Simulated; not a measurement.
Two spin states of BH, each at its own minimum; 2S+1 = 1, 3 were tried, and the measured ground state has 1.

Each state is the lowest solution found for its spin in def2 and cc sets. The singlet is a restricted closed-shell determinant, which can mix singlet states where a π or δ shell is part-filled.

Frozen-core correlation.

Run with Gaussian orbitals. Each number belongs to the level named beside it.

Q: Give the energy of the multiplicity-3 state above the multiplicity-1 state at the level CCSD/def2-TZVPP.

A: 29.8 kcal/mol

Q: Estimate the energy of the multiplicity-3 state above the multiplicity-1 state that CCSD(T)/def2-TZVPP returns for this input.

A: 30.2 kcal/mol

Q: What is the computed energy of the multiplicity-3 state above the multiplicity-1 state (wB97X-V/def2-TZVPP)?

A: 28.2 kcal/mol

Doubts at one or more of the structures used: a restricted determinant that unrestricted orbitals would lower (CCSD/def2-TZVPP, CCSD(T)/def2-TZVPP).
